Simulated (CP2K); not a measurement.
**CH7Si2 (SMILES [SiH2]C[SiH3]) at PM3**

What is the vertical electron affinity of CH7Si2 at PM3? 

The calculation is run with CP2K 2026.2.

2 further runs of the same task are left out: 2 set aside as unsound or not needed.

## 1. The structure to begin with

CH7Si2 has 10 atoms, charge 0, and is taken as a doublet. As SMILES, `[SiH2]C[SiH3]`. Geometry: relaxed at PBE0-D4/def2-TZVP. This is one conformer, not always the lowest.

Bond lengths: Si1–C2 1.875 Å, C2–Si3 1.874 Å, Si1–H4 1.489 Å, Si1–H5 1.491 Å, C2–H6 1.097 Å, C2–H7 1.095 Å, Si3–H8 1.487 Å, Si3–H9 1.487 Å, Si3–H10 1.488 Å. Some angles: Si1–C2–Si3 113.9°, Si1–C2–H6 108.8°, Si1–C2–H7 108.9°, Si3–C2–H6 109.0°, Si3–C2–H7 108.9°, C2–Si1–H4 111.2°, C2–Si1–H5 112.4°, C2–Si3–H8 110.1°, C2–Si3–H9 110.1°, C2–Si3–H10 110.9°.

## 2. The energy at PM3

Input file run.inp:

```
&FORCE_EVAL
    METHOD Quickstep
    &DFT
        MULTIPLICITY 2
        UKS T
        &QS
            METHOD PM3
            EPS_DEFAULT 1.0E-10
            &SE
                &COULOMB
                    CUTOFF [angstrom] 50
                    RC_RANGE [angstrom] 0
                &END COULOMB
                &EXCHANGE
                    CUTOFF [angstrom] 50
                    RC_RANGE [angstrom] 0
                &END EXCHANGE
            &END SE
        &END QS
        &POISSON
            PERIODIC NONE
            POISSON_SOLVER ANALYTIC
        &END POISSON
        &SCF
            SCF_GUESS ATOMIC
            EPS_SCF 1.0E-06
            MAX_SCF 80
            &DIAGONALIZATION
                ALGORITHM STANDARD
            &END DIAGONALIZATION
            &MIXING
                METHOD DIRECT_P_MIXING
                ALPHA 0.4
            &END MIXING
        &END SCF
        &PRINT
            &MOMENTS
                PERIODIC F
                REFERENCE COM
                MAX_MOMENT 1
            &END MOMENTS
            &MO ON
                ENERGIES T
                OCCUPATION_NUMBERS T
                NDIGITS 6
                &EACH
                    QS_SCF 0
                &END EACH
                ADD_LAST NUMERIC
            &END MO
            &HIRSHFELD OFF
            &END HIRSHFELD
        &END PRINT
    &END DFT
    &SUBSYS
        &CELL
            ABC 14.5 13.8 13.9
            PERIODIC NONE
        &END CELL
        &COORD
            Si     5.839500     7.797350     6.060500
            C      7.655800     7.348950     6.185700
            Si     8.065300     6.243650     7.642000
            H      4.999700     6.585350     5.850100
            H      5.572700     8.791650     4.982600
            H      7.960000     6.845750     5.259700
            H      8.244100     8.268850     6.262400
            H      7.238100     5.008350     7.595000
            H      7.782400     6.953450     8.917400
            H      9.500300     5.850950     7.624700
        &END COORD
    &END SUBSYS
&END FORCE_EVAL

&GLOBAL
    PROJECT_NAME run
    RUN_TYPE ENERGY
    PRINT_LEVEL MEDIUM
&END GLOBAL
```

Launch:

```console
OMP_NUM_THREADS=1 cp2k.psmp run.inp > run.out
```

Output:

```text
CP2K| version string:                                       CP2K version 2026.2
[...]
 GLOBAL| Method name                                                        CP2K
[...]
 GLOBAL| Run type                                                         ENERGY
[...]
                             - Atoms:                                         10
[...]
                             - Spherical basis functions:                     19
[...]
 Number of electrons:                                                         10
[...]
     1 P_Mix/Diag. 0.40E+00    0.0     0.40420512        -9.3667373950 -9.37E+00
[...]
    20 DIIS/Diag.  0.35E-06    0.0     0.00000071       -13.5884648702 -1.22E-11
  *** SCF run converged in    20 steps ***
  Core-core repulsion energy [eV]:                            759.80244023307887
  Core Hamiltonian energy [eV]:                              -513.73974869575090
  Two-electron integral energy [eV]:                        -1231.64725028310954
  Electronic energy [eV]:                                   -1129.56337383730579
  Total energy [eV]:                                         -369.76093360422686
  Atomic reference energy [eV]:                               370.94604761906396
  Heat of formation [kcal/mol]:                                27.32938059070664
[...]
 SE_DIPOLE| Moment [Debye]         -0.60131950       0.00102121       0.45906833
 SE_DIPOLE| Derivative [a.u.]       0.00000000       0.00000000       0.00000000
 ENERGY| Total FORCE_EVAL ( QS ) energy [hartree]            -13.588464870195747
[...]
```

Wall time 0.85 s (1 thread of Intel Xeon 6975P-C (Granite Rapids), shared host); peak memory 0.18 GiB.

## 3. The singlet anion, same level

Input file run.inp:

```
&GLOBAL
 PROJECT run
 RUN_TYPE ENERGY
 PRINT_LEVEL MEDIUM
&END
&FORCE_EVAL
 METHOD QUICKSTEP
 &DFT
  CHARGE -1
  &QS
   METHOD PM3
   EPS_DEFAULT 1.0E-10
   &SE
    &COULOMB
     CUTOFF [angstrom] 50
     RC_RANGE [angstrom] 0
    &END
    &EXCHANGE
     CUTOFF [angstrom] 50
     RC_RANGE [angstrom] 0
    &END
   &END
  &END
  &POISSON
   PERIODIC NONE
   POISSON_SOLVER ANALYTIC
  &END
  &SCF
   SCF_GUESS ATOMIC
   EPS_SCF 1.0E-06
   MAX_SCF 80
   ADDED_MOS 8
   &DIAGONALIZATION
    ALGORITHM STANDARD
   &END
   &MIXING
    METHOD DIRECT_P_MIXING
    ALPHA 0.4
   &END
  &END
  &PRINT
   &MOMENTS
    PERIODIC F
    REFERENCE COM
    MAX_MOMENT 1
   &END
   &MO ON
    ENERGIES T
    OCCUPATION_NUMBERS T
    NDIGITS 6
    &EACH
     QS_SCF 0
    &END
    ADD_LAST NUMERIC
   &END
   &HIRSHFELD OFF
   &END
  &END
 &END
 &SUBSYS
  &CELL
   ABC 14.5 13.8 13.9
   PERIODIC NONE
  &END
  &COORD
   Si     5.839500     7.797350     6.060500
   C      7.655800     7.348950     6.185700
   Si     8.065300     6.243650     7.642000
   H      4.999700     6.585350     5.850100
   H      5.572700     8.791650     4.982600
   H      7.960000     6.845750     5.259700
   H      8.244100     8.268850     6.262400
   H      7.238100     5.008350     7.595000
   H      7.782400     6.953450     8.917400
   H      9.500300     5.850950     7.624700
  &END
 &END
&END
```

Launch:

```console
OMP_NUM_THREADS=1 cp2k.psmp -i run.inp -o run.out
```

Output:

```text
CP2K| version string:                                       CP2K version 2026.2
[...]
 GLOBAL| Method name                                                        CP2K
[...]
 GLOBAL| Run type                                                         ENERGY
[...]
                             - Atoms:                                         10
[...]
                             - Spherical basis functions:                     19
[...]
 Number of electrons:                                                         20
[...]
     1 P_Mix/Diag. 0.40E+00    0.0     0.81263671        -9.5146458697 -9.51E+00
[...]
    18 DIIS/Diag.  0.99E-07    0.0     0.00000036       -13.6423454624 -1.21E-12
  *** SCF run converged in    18 steps ***
  Core-core repulsion energy [eV]:                            759.80244023307887
  Core Hamiltonian energy [eV]:                              -535.13998902506864
  Two-electron integral energy [eV]:                        -1191.77910057997610
  Electronic energy [eV]:                                   -1131.02953931505681
  Total energy [eV]:                                         -371.22709908197788
  Atomic reference energy [eV]:                               370.94604761906396
  Heat of formation [kcal/mol]:                                -6.48120121725511
[...]
 SE_DIPOLE| Moment [Debye]         -6.17464786       3.89843228      -0.20494013
 SE_DIPOLE| Derivative [a.u.]       0.00000000       0.00000000       0.00000000
 ENERGY| Total FORCE_EVAL ( QS ) energy [hartree]            -13.642345462431695
[...]
```

Run time: 0.82 s. Hardware: 1 thread of Intel Xeon 6975P-C (Granite Rapids), shared host; peak memory 0.18 GiB.

## 4. Results

At PM3:

| quantity | value |
| --- | --- |
| doublet CH7Si2: total energy | -13.58846 Eh |
| doublet CH7Si2: dipole moment | 0.76 D |
| doublet CH7Si2: HOMO energy (highest over α and β) | -8.06 eV |
| doublet CH7Si2: heat of formation | 27.3 kcal/mol |
| singlet anion: total energy | -13.64235 Eh |
| singlet anion: HOMO energy | -1.61 eV |
| singlet anion: LUMO energy | 4.21 eV |
| singlet anion: HOMO–LUMO gap | 5.82 eV |
| singlet anion: heat of formation | -6.5 kcal/mol |
| vertical electron affinity (to the singlet anion) | 1.466 eV |

**Reading.** At fixed nuclei the extra electron is bound by 1.47 eV (34 kcal/mol). A minimal valence basis can't be trusted even for the sign of an electron affinity.
